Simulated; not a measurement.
**Nudged elastic band run: BClH₄S**

The input (input.yaml):

```yaml
crystal:
  periodic: [false, false, false]
  atoms:
    - { symbol: B, position_ang: [0.020037, -0.105446, 0.112529] }
    - { symbol: Cl, position_ang: [-0.617464, 0.536105, 1.698069] }
    - { symbol: H, position_ang: [1.192019, 0.12195, -0.102158] }
    - { symbol: H, position_ang: [-0.733035, 0.013739, -0.830912] }
    - { symbol: S, position_ang: [0.081871, -2.140418, 0.259126] }
    - { symbol: H, position_ang: [-1.145625, -2.389076, 0.773802] }
    - { symbol: H, position_ang: [0.684398, -2.285753, 1.462944] }
basis:
  gaussian: { orbitals: def2-SVP }
hamiltonian:
  xc: pbe0
neb:
  order_check: false
  images: 7
  f_tol: 0.03
  max_iterations: 60
  final_atoms:
    - { symbol: B, position_ang: [0.1425827, -0.57707804, -0.51191234] }
    - { symbol: Cl, position_ang: [-0.14278979, 0.15599116, 2.97865591] }
    - { symbol: H, position_ang: [1.20067421, -0.00683651, -0.55577513] }
    - { symbol: H, position_ang: [-0.89638346, -0.06456557, -0.83167955] }
    - { symbol: S, position_ang: [0.20676697, -2.26899894, 0.03796948] }
    - { symbol: H, position_ang: [-1.1102839, -2.57218377, -0.03535862] }
    - { symbol: H, position_ang: [0.08163427, -0.91522734, 2.29150024] }
  initial_path:
    images:
      - { positions_ang: [[0.020037, -0.105446, 0.112529], [-0.617464, 0.536105, 1.698069], [1.192019, 0.12195, -0.102158], [-0.733035, 0.013739, -0.830912], [0.081871, -2.140418, 0.259126], [-1.145625, -2.389076, 0.773802], [0.684398, -2.285753, 1.462944]] }
      - { positions_ang: [[0.03741516, -0.08641751, 0.07679249], [-0.46974744, 0.41894214, 1.81715312], [1.18081358, 0.05958009, -0.21831551], [-0.77616554, 0.0144918, -0.79349854], [0.05998527, -2.12398906, 0.38098815], [-1.05267474, -2.5084847, 0.55154416], [0.50257471, -2.02302177, 1.55873612]] }
      - { positions_ang: [[0.05479331, -0.06738903, 0.04105598], [-0.32203088, 0.30177928, 1.93623724], [1.16960816, -0.00278981, -0.33447302], [-0.81929608, 0.01524459, -0.75608508], [0.03809954, -2.10756011, 0.50285031], [-0.95972448, -2.62789339, 0.32928632], [0.32075143, -1.76029054, 1.65452825]] }
      - { positions_ang: [[0.07217147, -0.04836054, 0.00531947], [-0.17431433, 0.18461643, 2.05532136], [1.15840274, -0.06515972, -0.45063053], [-0.86242662, 0.01599739, -0.71867162], [0.01621381, -2.09113117, 0.62471246], [-0.86677422, -2.74730209, 0.10702848], [0.13892814, -1.49755931, 1.75032037]] }
      - { positions_ang: [[0.08954963, -0.02933205, -0.03041703], [-0.02659777, 0.06745357, 2.17440548], [1.14719732, -0.12752962, -0.56678804], [-0.90555716, 0.01675019, -0.68125816], [-0.00567192, -2.07470222, 0.74657461], [-0.77382396, -2.86671078, -0.11522937], [-0.04289515, -1.23482808, 1.8461125]] }
      - { positions_ang: [[0.1028079, -0.16626855, -0.15079086], [-0.05564578, 0.08958797, 2.37546809], [1.16056654, -0.09735634, -0.56403481], [-0.90326373, -0.00357875, -0.7188635], [0.04743781, -2.1232764, 0.56942333], [-0.85793894, -2.79307903, -0.09526168], [-0.01176279, -1.1549279, 1.95745943]] }
      - { positions_ang: [[0.11606616, -0.30320504, -0.27116469], [-0.08469378, 0.11172236, 2.5765307], [1.17393576, -0.06718306, -0.56128158], [-0.90097031, -0.02390769, -0.75646885], [0.10054753, -2.17185058, 0.39227205], [-0.94205393, -2.71944727, -0.07529399], [0.01936956, -1.07502771, 2.06880637]] }
      - { positions_ang: [[0.12932443, -0.44014154, -0.39153851], [-0.11374179, 0.13385676, 2.7775933], [1.18730498, -0.03700978, -0.55852835], [-0.89867688, -0.04423663, -0.7940742], [0.15365725, -2.22042476, 0.21512076], [-1.02616891, -2.64581552, -0.05532631], [0.05050192, -0.99512753, 2.18015331]] }
      - { positions_ang: [[0.1425827, -0.57707804, -0.51191234], [-0.14278979, 0.15599116, 2.97865591], [1.20067421, -0.00683651, -0.55577513], [-0.89638346, -0.06456557, -0.83167955], [0.20676697, -2.26899894, 0.03796948], [-1.1102839, -2.57218377, -0.03535862], [0.08163427, -0.91522734, 2.29150024]] }
```

Launched with:

```bash
$ dft run input.yaml --threads 1 --pin off --max-ram 2048MiB --backend cpu --events-out ev --progress --plain --runs-dir out
```

Output, in part (warnings, iteration lines, the closing report on the highest movable image, with atoms numbered from 0):

```
NEB end point (image 0): max|allowed force component| = 1.394e-2 eV/Å (the criterion of neb.relax_end_points is 1.000e-2)
NEB end point (image 8): max|allowed force component| = 2.439e-2 eV/Å (the criterion of neb.relax_end_points is 1.000e-2)
NEB iter   1: max|band force component| = 9.776e0 eV/Å  barrier→ = 3.4219 eV  barrier← = 3.0713 eV  Δτ_max = 0.1998 Å  (222 SCF iters)
NEB iter   2: max|band force component| = 4.247e0 eV/Å  barrier→ = 1.6277 eV  barrier← = 1.2771 eV  Δτ_max = 0.2000 Å  (191 SCF iters)
NEB iter   3: max|band force component| = 1.845e0 eV/Å  barrier→ = 1.0060 eV  barrier← = 0.6555 eV  Δτ_max = 0.1931 Å  (190 SCF iters)
NEB iter   4: max|band force component| = 9.915e-1 eV/Å  barrier→ = 0.7845 eV  barrier← = 0.4339 eV  Δτ_max = 0.1684 Å  (192 SCF iters)
NEB iter   5: max|band force component| = 3.996e-1 eV/Å  barrier→ = 0.7211 eV  barrier← = 0.3706 eV  CI = image 5  Δτ_max = 0.2000 Å  (195 SCF iters)
NEB iter   6: max|band force component| = 9.804e-1 eV/Å  barrier→ = 0.7973 eV  barrier← = 0.4468 eV  CI = image 5  Δτ_max = 0.0998 Å  (190 SCF iters)
NEB iter   7: max|band force component| = 4.336e-1 eV/Å  barrier→ = 0.7857 eV  barrier← = 0.4352 eV  CI = image 5  Δτ_max = 0.0394 Å  (184 SCF iters)
NEB iter   8: max|band force component| = 1.195e-1 eV/Å  barrier→ = 0.7835 eV  barrier← = 0.4329 eV  CI = image 5  Δτ_max = 0.0249 Å  (188 SCF iters)
NEB iter   9: max|band force component| = 3.731e-2 eV/Å  barrier→ = 0.7832 eV  barrier← = 0.4326 eV  CI = image 5  Δτ_max = 0.0342 Å  (163 SCF iters)
NEB iter  10: max|band force component| = 1.699e-1 eV/Å  barrier→ = 0.7831 eV  barrier← = 0.4326 eV  CI = image 5  Δτ_max = 0.0171 Å  (160 SCF iters)
NEB iter  11: max|band force component| = 3.252e-2 eV/Å  barrier→ = 0.7831 eV  barrier← = 0.4326 eV  CI = image 5  Δτ_max = 0.0343 Å  (145 SCF iters)
NEB iter  12: max|band force component| = 2.575e-1 eV/Å  barrier→ = 0.7831 eV  barrier← = 0.4326 eV  CI = image 5  Δτ_max = 0.0170 Å  (138 SCF iters)
NEB iter  13: max|band force component| = 8.768e-2 eV/Å  barrier→ = 0.7831 eV  barrier← = 0.4326 eV  CI = image 5  Δτ_max = 0.0129 Å  (136 SCF iters)
NEB iter  14: max|band force component| = 1.100e-2 eV/Å  barrier→ = 0.7831 eV  barrier← = 0.4326 eV  CI = image 5  Δτ_max = 0.0000 Å  (304 SCF iters)
Total energy: -24082.60369011 eV, -885.0193618364 hartree
Atom 0 at     0.113550    -0.371506    -0.032616 Å, force     0.000067    -0.000239    -0.000100 eV/Å
Atom 1 at    -0.192592     0.154848     2.003910 Å, force    -0.000017    -0.000001     0.000002 eV/Å
Atom 2 at     1.195587     0.090528    -0.283176 Å, force     0.000031     0.000207     0.000042 eV/Å
Atom 3 at    -0.880673    -0.017432    -0.608505 Å, force    -0.000030     0.000057    -0.000011 eV/Å
Atom 4 at     0.255453    -2.262801     0.302520 Å, force    -0.000106     0.000040     0.000131 eV/Å
Atom 5 at    -1.059746    -2.571629     0.250613 Å, force    -0.000010     0.000017     0.000027 eV/Å
Atom 6 at     0.050622    -1.270906     1.740654 Å, force     0.000064    -0.000082    -0.000091 eV/Å
Dipole moment:    -0.190393    -0.247335     0.098801 e Å
```

The run converged. A vibrational analysis at the climbing image gives one clearly imaginary mode, 607i cm⁻¹: a first-order saddle point. The orbitals stay closed-shell, which can raise the energy where a bond breaks towards radicals; this wasn't checked here.

Final band (atoms are numbered from 1 in the order of the input):

| image | path coordinate (Å) | energy (eV) | B1–Cl2 (Å) | S5–H7 (Å) | Cl2–H7 (Å) |
| --- | --- | --- | --- | --- | --- |
| 0 | 0.00 | 0.00 | 1.83 | 1.35 | 3.12 |
| 1 | 0.37 | 0.02 | 1.83 | 1.35 | 2.94 |
| 2 | 0.74 | 0.07 | 1.83 | 1.35 | 2.70 |
| 3 | 1.11 | 0.19 | 1.86 | 1.36 | 2.30 |
| 4 | 1.49 | 0.49 | 1.94 | 1.45 | 1.85 |
| 5 | 1.86 | 0.78 | 2.13 | 1.76 | 1.47 |
| 6 | 2.35 | 0.53 | 2.61 | 2.19 | 1.32 |
| 7 | 2.85 | 0.37 | 3.11 | 2.50 | 1.30 |
| 8 | 3.34 | 0.35 | 3.58 | 2.63 | 1.29 |

The run took 71 s on 1 thread of AMD EPYC 9R45 96-Core Processor (Zen 5), with other jobs on the host, peak memory 0.15 GiB.
